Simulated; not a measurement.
**triplet HOF at 6 levels**

We compute a comparison of 6 runs (U-wB97M-V/STO-3G, U-wB97X/STO-3G, UB2PLYP/STO-3G, USVWN5/STO-3G, RPA@PBE/STO-3G, UCCSDTQ/STO-3G) of triplet HOF. 

Program for the calculation: unnamed code.

41 further runs of the same task are left out: 1 that didn't finish, 40 set aside as unsound or not needed.

### 1 The system as given

The species is HOF (3 atoms), meant as a triplet with charge 0. As SMILES of the parent species, `OF`. The shape is that of a GFN2-xTB optimisation. That shape belongs to the parent species and isn't relaxed for this state.

Bond lengths: O1–F2 1.386 Å, O1–H3 0.971 Å. Angles: F2–O1–H3 102.3°.

### 2 The energy at U-wB97M-V/STO-3G (run 1)

job.yaml reads:

```yaml
basis:
  gaussian:
    orbitals: STO-3G
crystal:
  periodic: [false, false, false]
  atoms:
    - {symbol: O, position_ang: [0.414430, -0.197140, 0.208800]}
    - {symbol: F, position_ang: [-0.212000, 1.020440, -0.004820]}
    - {symbol: H, position_ang: [-0.202430, -0.823300, -0.203980]}
magnetization:
  spin_polarized: true
  initial_magnetization: 2
hamiltonian:
  xc: {name: wB97M-V}
accuracy: high
```

Started as:

```sh
$ dft run job.yaml --threads 1 --pin off --max-ram 2610MiB --events-out events.jsonl --progress --plain --runs-dir runs
```

What it wrote:

```text
Warning: RAYON_NUM_THREADS=1 ignored (pool sized by the plan → 1); use --threads N
Functional definition: wB97M-V
  name "wB97M-V"
  parameter omega = 0.3/bohr
  parameter cx = 0.15
  parameter cx01 = 1.007
  parameter cx10 = 0.259
  parameter css00 = 0.443
  parameter css04 = -1.437
  parameter css10 = -4.535
  parameter css20 = -3.390
  parameter css43 = 4.278
  parameter cos00 = 1.000
  parameter cos10 = 1.358
  parameter cos20 = 2.924
  parameter cos21 = -8.812
  parameter cos60 = -1.390
  parameter cos61 = 9.142
  parameter b = 6.0
  parameter c = 0.01
  gx(w, u) = 1 - cx + cx01*u + cx10*w
  gss(w, u) = css00 + css04*u^4 + css10*w + css20*w^2 + css43*w^4*u^3
  gos(w, u) = cos00 + cos10*w + (cos20 + cos21*u)*w^2 + (cos60 + cos61*u)*w^6
  exchange = spin_sum(e_x_unif_sr(omega)*gx(b97_w, b97_u_x)) + cx*exact_x_sr(omega) + exact_x_lr(omega)
  correlation = spin_sum(e_c_pw_mod_same_spin*gss(b97_w, b97_u_same))
      + integral(e_c_pw_mod_opposite_spin*gos(b97_w_opposite, b97_u_opposite)) + vv10(b, c)
168 factors; integrals over basis functions are off by at most 3.5e-8 eV
86 factors; integrals over basis functions are off by at most 9.9e-10 eV
mean field evaluation 1: about -4703.7659 eV, gradient 6.6e0 eV
mean field evaluation 2: about -4704.2258 eV, gradient 2.6e0 eV
mean field evaluation 4: about -4704.2795 eV, gradient 2.2e-1 eV
mean field evaluation 8: about -4704.3112 eV, gradient 1.5e-2 eV
mean field evaluation 16: about -4704.3113 eV, gradient 1.9e-6 eV
mean field -4704.31125361 eV, -172.8802498734 hartree, gradient 1.4e-8 eV, S^2 2.001372; 1 other end points of the search recorded, 0 dependent functions left out
reference -4704.31125485 eV, -172.8802499189 hartree; 10, 8 occupied and 1, 3 virtual orbitals, 168 factors
Total energy: -4704.31125485 eV, -172.8802499189 hartree
```

It took 8.4 s on 1 thread of Arm Neoverse V2, shared host; peak memory 0.3 GiB.

### 3 The energy at U-wB97X/STO-3G (run 2)

job.yaml, as its differences from that of step 2:

```diff
@@ -1,4 +1 @@
-basis:
-  gaussian:
-    orbitals: STO-3G
 crystal:
@@ -9,2 +6,5 @@
     - {symbol: H, position_ang: [-0.202430, -0.823300, -0.203980]}
+basis:
+  gaussian:
+    orbitals: STO-3G
 magnetization:
@@ -13,3 +13,3 @@
 hamiltonian:
-  xc: {name: wB97M-V}
+  xc: {name: wB97X}
 accuracy: high
```

Started as:

```sh
$ dft run job.yaml --threads 1 --pin off --max-ram 2610MiB --events-out events.jsonl --progress --plain --runs-dir runs
```

What it wrote:

```text
Warning: RAYON_NUM_THREADS=1 ignored (pool sized by the plan → 1); use --threads N
Functional definition: wB97X
  name "wB97X"
  parameter omega = 0.3/bohr
  parameter cx = 0.157706
  parameter cx1 = 0.726479
  parameter cx2 = 1.04760
  parameter cx3 = -5.70635
  parameter cx4 = 13.2794
  parameter css1 = -4.33879
  parameter css2 = 18.2308
  parameter css3 = -31.7430
  parameter css4 = 17.2901
  parameter cos1 = 2.37031
  parameter cos2 = -11.3995
  parameter cos3 = 6.58405
  parameter cos4 = -3.78132
  exchange = spin_sum(e_x_unif_sr(omega)*poly(b97_u_x, 1 - cx, cx1, cx2, cx3, cx4)) + cx*exact_x_sr(omega)
      + exact_x_lr(omega)
  correlation = spin_sum(e_c_pw_same_spin*poly(b97_u_same, 1, css1, css2, css3, css4))
      + integral(e_c_pw_opposite_spin*poly(b97_u_opposite, 1, cos1, cos2, cos3, cos4))
168 factors; integrals over basis functions are off by at most 3.5e-8 eV
86 factors; integrals over basis functions are off by at most 9.9e-10 eV
mean field evaluation 1: about -4703.3618 eV, gradient 6.4e0 eV
mean field evaluation 2: about -4703.7975 eV, gradient 2.4e0 eV
mean field evaluation 4: about -4703.8415 eV, gradient 2.2e-1 eV
mean field evaluation 8: about -4703.8773 eV, gradient 1.4e-2 eV
mean field evaluation 16: about -4703.8773 eV, gradient 1.5e-6 eV
mean field -4703.87725449 eV, -172.8643006999 hartree, gradient 6.0e-8 eV, S^2 2.001571; 0 other end points of the search recorded, 0 dependent functions left out
reference -4703.87725365 eV, -172.8643006692 hartree; 10, 8 occupied and 1, 3 virtual orbitals, 168 factors
Total energy: -4703.87725365 eV, -172.8643006692 hartree
```

It took 3.3 s on 1 thread of Arm Neoverse V2, shared host; peak memory 0.24 GiB.

### 4 The energy at UB2PLYP/STO-3G (run 3)

molecule.yaml reads:

```yaml
crystal:
  periodic: [false, false, false]
  atoms:
    - symbol: O
      position_ang: [0.414430, -0.197140, 0.208800]
    - symbol: F
      position_ang: [-0.212000, 1.020440, -0.004820]
    - symbol: H
      position_ang: [-0.202430, -0.823300, -0.203980]
basis:
  gaussian:
    orbitals: STO-3G
magnetization:
  spin_polarized: true
  initial_magnetization: 2
hamiltonian:
  xc: {name: B2PLYP}
correlation:
  frozen_orbitals: {F: 1, H: 0, O: 1}
accuracy: high
```

Started as:

```sh
$ dft run molecule.yaml --threads 1 --pin off --max-ram 2610MiB --events-out events.jsonl --progress --plain --runs-dir runs
```

What it wrote:

```text
Warning: RAYON_NUM_THREADS=1 ignored (pool sized by the plan → 1); use --threads N
Functional definition: B2PLYP
  name "B2PLYP"
  parameter a = 0.53
  parameter c = 0.27
  exchange = (1 - a)*b88_x + a*exact_x
  correlation = (1 - c)*lyp_c + c*(mp2_os + mp2_ss)
168 factors; integrals over basis functions are off by at most 3.5e-8 eV
mean field evaluation 1: about -4697.4582 eV, gradient 5.9e0 eV
mean field evaluation 2: about -4697.6039 eV, gradient 6.0e0 eV
mean field evaluation 4: about -4698.0112 eV, gradient 1.3e0 eV
mean field evaluation 8: about -4698.0240 eV, gradient 8.3e-3 eV
mean field evaluation 16: about -4698.0240 eV, gradient 1.0e-5 eV
mean field -4698.02403282 eV, -172.6491987712 hartree, gradient 8.3e-9 eV, S^2 2.002153; 2 other end points of the search recorded, 0 dependent functions left out
2 core orbitals not correlated: weight in the atoms' cores, before any rotation towards them, 1.000 or more for the frozen orbitals, at most 0.000 for the correlated occupied ones
reference -4698.02404281 eV, -172.6491991384 hartree; 8, 6 occupied and 1, 3 virtual orbitals, 168 factors
second order -1.80544331 eV of doubles, -0.00000000 eV of singles
Total energy: -4698.51151251 eV, -172.6671133192 hartree
```

Run time: 0.82 s. Hardware: 1 thread of Arm Neoverse V2, shared host; peak memory 0.096 GiB.

Runs 4 to 5 aren't shown in full; the table further down has their settings and results.

### 5 The energy at UCCSDTQ/STO-3G (run 6)

input.yaml reads:

```yaml
crystal:
  periodic: [false, false, false]
  atoms:
    - {symbol: O, position_ang: [0.414430, -0.197140, 0.208800]}
    - {symbol: F, position_ang: [-0.212000, 1.020440, -0.004820]}
    - {symbol: H, position_ang: [-0.202430, -0.823300, -0.203980]}
basis:
  gaussian: {orbitals: STO-3G}
magnetization: {spin_polarized: true, initial_magnetization: 2}
accuracy: high
correlation: {method: ccsdtq, frozen_orbitals: {F: 1, H: 0, O: 1}}
scf: {omitted_lower_state_checks: [cluster_reference, increment]}
```

Started as:

```sh
$ dft run input.yaml --threads 1 --pin off --max-ram 2610MiB --events-out events.jsonl --progress --plain --runs-dir runs
```

What it wrote:

```text
Warning: RAYON_NUM_THREADS=1 ignored (pool sized by the plan → 1); use --threads N
Functional definition: HF
  name "HF"
  exchange = exact_x
  correlation = 0
these checks for a lower state are left out or cut short: cluster_reference, increment
168 factors; integrals over basis functions are off by at most 3.5e-8 eV
mean field evaluation 1: about -4684.1160 eV, gradient 7.5e0 eV
mean field evaluation 2: about -4684.4023 eV, gradient 7.5e0 eV
mean field evaluation 4: about -4685.1168 eV, gradient 1.1e0 eV
mean field evaluation 8: about -4685.2686 eV, gradient 1.3e0 eV
mean field evaluation 16: about -4685.2999 eV, gradient 3.9e-7 eV
mean field evaluation 32: about -4684.7560 eV, gradient 7.5e-1 eV
mean field -4685.29989048 eV, -172.1815951650 hartree, gradient 2.6e-8 eV, S^2 2.006038; 5 other end points of the search recorded, 0 dependent functions left out
2 core orbitals not correlated: weight in the atoms' cores, before any rotation towards them, 1.000 or more for the frozen orbitals, at most 0.000 for the correlated occupied ones
reference -4685.29989048 eV, -172.1815951650 hartree; 8, 6 occupied and 1, 3 virtual orbitals, 168 factors
second order -0.82702870 eV of doubles, -0.00000000 eV of singles
cycle   1  -1.11948322 eV  change   -2.9e-1 eV  update   6.4e-2
cycle   2  -1.42366273 eV  change   -3.0e-1 eV  update   5.3e-2
cycle   3  -1.77092916 eV  change   -3.5e-1 eV  update   4.0e-2
cycle   4  -1.85457560 eV  change   -8.4e-2 eV  update   1.9e-2
cycle   5  -1.86096812 eV  change   -6.4e-3 eV  update   8.8e-3
cycle   6  -1.86959102 eV  change   -8.6e-3 eV  update   4.1e-3
cycle   7  -1.86811376 eV  change    1.5e-3 eV  update   1.3e-3
cycle   8  -1.86709416 eV  change    1.0e-3 eV  update   6.9e-4
cycle   9  -1.86787867 eV  change   -7.8e-4 eV  update   4.6e-4
cycle  10  -1.86852170 eV  change   -6.4e-4 eV  update   1.6e-4
cycle  11  -1.86832842 eV  change    1.9e-4 eV  update   1.1e-4
cycle  12  -1.86844445 eV  change   -1.2e-4 eV  update   8.0e-5
cycle  13  -1.86836427 eV  change    8.0e-5 eV  update   3.7e-5
cycle  14  -1.86833085 eV  change    3.3e-5 eV  update   1.8e-5
cycle  15  -1.86834539 eV  change   -1.5e-5 eV  update   1.1e-5
cycle  16  -1.86835652 eV  change   -1.1e-5 eV  update   5.2e-6
cycle  17  -1.86836296 eV  change   -6.4e-6 eV  update   2.7e-6
cycle  18  -1.86836288 eV  change    8.4e-8 eV  update   1.2e-6
cycle  19  -1.86836160 eV  change    1.3e-6 eV  update   7.0e-7
cycle  20  -1.86836128 eV  change    3.3e-7 eV  update   3.5e-7
cycle  21  -1.86836137 eV  change   -9.6e-8 eV  update   1.6e-7
cycle  22  -1.86836157 eV  change   -1.9e-7 eV  update   9.5e-8
cycle  23  -1.86836173 eV  change   -1.7e-7 eV  update   5.5e-8
cycle  24  -1.86836168 eV  change    5.0e-8 eV  update   4.6e-8
cycle  25  -1.86836168 eV  change   5.4e-10 eV  update   3.1e-8
cycle  26  -1.86836164 eV  change    4.6e-8 eV  update   2.1e-8
cycle  27  -1.86836163 eV  change    4.4e-9 eV  update   1.4e-8
cycle  28  -1.86836162 eV  change    1.1e-8 eV  update   7.9e-9
cycle  29  -1.86836162 eV  change    2.5e-9 eV  update   5.2e-9
cycle  30  -1.86836162 eV  change  -8.0e-10 eV  update   2.4e-9
cycle  31  -1.86836162 eV  change   -1.1e-9 eV  update   1.1e-9
cycle  32  -1.86836162 eV  change   -2.1e-9 eV  update  5.9e-10
cycle  33  -1.86836163 eV  change   -1.6e-9 eV  update  3.0e-10
cycle  34  -1.86836163 eV  change  -3.8e-10 eV  update  1.0e-10
Total energy: -4687.16825211 eV, -172.2502561883 hartree
Checks for a lower state left out: cluster_reference, increment
```

Wall time 18 s (1 thread of Arm Neoverse V2, shared host); peak memory 0.12 GiB.

### 6 Overview of the runs

```tsv
run	level	frozen core orbitals	energy (Eh)	⟨S²⟩	wall time
1	U-wB97M-V/STO-3G	–	-172.880250	2.001	8.4 s
2	U-wB97X/STO-3G	–	-172.864301	2.002	3.3 s
3	UB2PLYP/STO-3G	2	-172.667113	2.002	0.82 s
4	USVWN5/STO-3G	–	-171.674478	2.001	0.6 s
5	RPA@PBE/STO-3G	2	-172.320851	2.001	1.5 s
6	UCCSDTQ/STO-3G	2	-172.250256	2.006	18 s
```

### 7 What came out

| quantity | value |
| --- | --- |
| run 6: total energy | -172.25026 Eh |
| run 6: correlation energy (2 core orbitals frozen) | -68.7 mEh |
| run 6: ⟨S²⟩ of the reference determinant | 2.006 |
| run 6: T1 diagnostic | 0.064 |

**Reading.** Totals of different functionals can't be ranked against each other. In runs 1, 2, 3, 4, 5, 6 the basis is minimal, so the values are rough. All runs together took 33 s, the longest 18 s.
